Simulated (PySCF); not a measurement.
Gas-phase reaction: H3SiOCH3 + 4 C3H4 (propyne) = CH3SiH + O + 3 C4H6 (cyclic)

Computed with PySCF (xtb for GFN2) and rigid-rotor harmonic-oscillator thermochemistry at 1 bar. † marks an energy on the PBE0/def2-TZVP geometry and frequencies; other levels use their own. CCSD(T) freezes the core. 6-31G* has spherical d functions here. Open shells (unrestricted): O (multiplicity 3, electronic degeneracy 9); the rest are closed-shell singlets. GFN2 has no spin-polarisation term. Spin-orbit splitting is ignored; it lowers the true energy and changes the entropy of O. B3LYP is the form with VWN-RPA correlation. CH3SiH: computed as isolated molecules; such fragments, hydroxides, amides, oligomers or adducts are transient or little studied in the gas. CCSD(T) isn't extrapolated to the basis-set limit; its ΔH°(298 K) is 360.3 kJ in def2-SVP and 420.2 kJ in def2-TZVPP. The harmonic model lacks anharmonicity and excited electronic states, which grow with temperature; levels with a mode under 35 cm⁻¹ are left out. Internal rotation in H3SiOCH3, CH3SiH is treated as a harmonic vibration of one conformer, which makes the entropy rough.

ΔH° and ΔS° at 298 K: B3LYP/6-31G* 380 kJ, -81 J/K; BLYP/def2-TZVP† 523 kJ, -77 J/K; CCSD(T)/def2-SVP† 360 kJ, -77 J/K; GFN2-xTB 808 kJ, -90 J/K; HF/6-31G* 236 kJ, -73 J/K.

### Question
With the heat capacities included, give log10 K (1 bar) at 800, 1400, 1600, 1800, 2500 K from B3LYP/6-31G*, BLYP/def2-TZVP†, CCSD(T)/def2-SVP†, GFN2-xTB, HF/6-31G*.

### Answer
```tsv
T (K)	B3LYP/6-31G*	BLYP/def2-TZVP†	CCSD(T)/def2-SVP†	GFN2-xTB	HF/6-31G*
800	-29.6	-38.7	-28.1	-58.2	-19.8
1400	-19.2	-24.2	-18.2	-35.8	-13.4
1600	-17.4	-21.8	-16.5	-32.1	-12.3
1800	-16.1	-19.9	-15.2	-29.2	-11.5
2500	-12.9	-15.6	-12.2	-22.6	-9.5
```
